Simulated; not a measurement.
Born–Oppenheimer molecular dynamics of H4N (5 atoms, charge 1, multiplicity 1). It goes on from the last frame of an earlier run, with new velocities.

Level of theory: RKS B3LYP-D4/6-31G.

```
ensemble        : NVT, Langevin thermostat
time step       : 1 fs
steps asked     : 266
set temperature : 1000 K
friction        : 0.02 /fs
seed            : 303812
```

First frame:

```xyz
5
Properties=species:S:1:pos:R:3
N 0.053 0.210 0.121
H -0.548 0.292 0.890
H 0.324 -0.820 -0.053
H 0.917 0.715 0.407
H -0.367 0.703 -0.682
```

**Question.** What does the run give?

**Answer.** The run went to its last step.

| Property | Result |
| --- | --- |
| steps done | 266 |
| time covered | 266 fs |
| mean temperature over the second half | 814 K |
| spread of the potential energy over the second half | 16.7 meV per atom |
| mean potential energy of the second half above the start | 23.9 meV per atom |

The mean temperature of the second half is 19 % below the set value. A run of 0.27 ps of so small a system gives no equilibrium averages. Limits of this set-up: no polarisation functions.

**Question.** What happens to the structure?

**Answer.** The same pairs are bonded in the first frame and the last. Pairs count as bonded within 1.25 times the sum of covalent radii (0.12 Å more for H–H). This is one draw of velocities; another would differ in detail.

**Question.** How do temperature and energy run in time?

**Answer.** 
| time (fs) | T (K) | potential energy less start (eV) |
| --- | --- | --- |
| 0 | 800 | 0.000 |
| 13 | 1234 | 0.053 |
| 26 | 882 | 0.293 |
| 39 | 775 | 0.146 |
| 52 | 738 | 0.107 |
| 65 | 935 | 0.007 |
| 78 | 925 | 0.526 |
| 91 | 1477 | 0.139 |
| 104 | 672 | 0.080 |
| 117 | 976 | 0.061 |
| 130 | 912 | -0.005 |
| 143 | 871 | 0.156 |
| 156 | 1371 | 0.044 |
| 169 | 658 | 0.117 |
| 182 | 641 | 0.101 |
| 195 | 549 | 0.100 |
| 208 | 834 | 0.122 |
| 221 | 681 | 0.136 |
| 234 | 599 | 0.126 |
| 247 | 964 | 0.078 |
| 260 | 1091 | 0.095 |

Time of the run: 62 s on 1 thread of Arm Neoverse V2 (shared host), peak memory 0.07 GiB.
